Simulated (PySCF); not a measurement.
**Static response to an electric field**

C₄H₅F.
Structure used (GFN2-xTB), in Å, numbered top down from 1:
```xyz
10
C4H5F angstrom
F     -1.7717    0.8482    0.6265
C     -0.8058    0.4139   -0.2476
C      0.5722    0.9935   -0.0644
C      1.1241   -0.1909    0.1836
C     -0.1704   -0.9552    0.1069
H     -1.2340    0.4943   -1.2514
H      0.9290    2.0036   -0.1316
H      2.1285   -0.5265    0.3628
H     -0.2400   -1.7220   -0.6632
H     -0.5230   -1.3542    1.0559
```

Level: wB97X-D/def2-SVPD (PySCF), static field, nuclei fixed, core orbitals frozen in the response. The polarisability tensor in these axes (au):

```
x   47.53 -1.77  1.14
y   -1.77 50.10 -1.85
z    1.14 -1.85 37.41
```

Task: What are the eigenvalues, a third of the trace, and Δα (Δα² = ½Σ(αi − αj)² over the three pairs)?

Result: Principal values 37.07, 46.63 and 51.35 au; mean 45.02 au = 6.67 Å³ = 7.42 × 10⁻⁴⁰ C²·m²/J; Δα = 12.59 au (28 % of the mean).

Task: What is the dipole moment, and where does it point?

Result: (1.54, -0.81, -1.00) D, 2.01 D in size, pointing from the negative to the positive side. Measured along this direction, the outermost atoms are F1 at the negative end and H8 at the positive end.

Task: Rayleigh depolarisation ratio (linearly polarised light, static tensor)?

Result: ρ = 3Δα²/(45ᾱ² + 4Δα²) = 475.9/(91187 + 634.5) = 0.00518.

Task: Traceless (Buckingham) quadrupole moment about the centre of nuclear charge: eigenvalues?

Result: -4.69, 1.69, 3.00 D·Å. The values depend on the origin, since the dipole doesn't vanish. The electronic extent ⟨r²⟩ about the same centre is 350 bohr², a root-mean-square distance of 1.61 Å for the 38 electrons.

Task: Sum over states: ᾱ = Σ f/ω², ω in Eh. What share falls to these 8 lowest TDDFT singlets (eV, f)? 7.10, 0.1586; 7.27, 0.0014; 7.68, 0.0357; 7.91, 0.0237; 8.50, 0.0280; 8.63, 0.0312; 8.64, 0.0035; 9.37, 0.0274.

Result: They add up to 3.94 au, 8.7 % of the 45.02 au; the largest single term is 2.33 au, from the state at 7.10 eV. Terms in order: 2.33, 0.02, 0.45, 0.28, 0.29, 0.31, 0.03, 0.23 au. Higher excitations give the rest. The strengths listed sum to 0.309.

Task: Give the principal axes and the span of the nuclei along them.

Result: Largest value along (-0.45, 0.88, -0.15), where the nuclei span 2.94 Å; middle along (0.89, 0.46, 0.02), 2.92 Å; least along (-0.09, 0.13, 0.99), 1.98 Å. 

Geometry: GFN2-xTB; no solvent, vibrations or thermal averaging.

wB97X-D is run here without its empirical dispersion term; that term would change no orbital, density or response property at a fixed geometry.

Time and hardware: the TDDFT wB97X-D/def2-SVPD run behind this (10 atoms in its input) took 21 s of wall time on one thread of Arm Neoverse N1, with a peak memory of 0.57 GiB. The host was shared, so the time is rough.
